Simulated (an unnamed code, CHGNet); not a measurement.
C axis length of chalcopyrite AgGaS2 at several levels of theory

No measured value is used here.

```
level (code)     value (Å)
---------------  ---------
CHGNet 0.3.0        10.543
LDA (unnamed code)        10.432
PBE (unnamed code)        10.622
r²SCAN (unnamed code)        [?]
```

Question: Fill in the missing entries.

Answer: 
- r²SCAN (unnamed code), value (Å): 10.389

Cutoffs differ between the levels. The unnamed code's density-functional and Hartree–Fock values are scalar-relativistic unless marked +SOC, with PAW data made under PBE.

Machine-learned potentials (CHGNet 0.3.0) are trained on DFT data: a solid inside that data is no test of them.
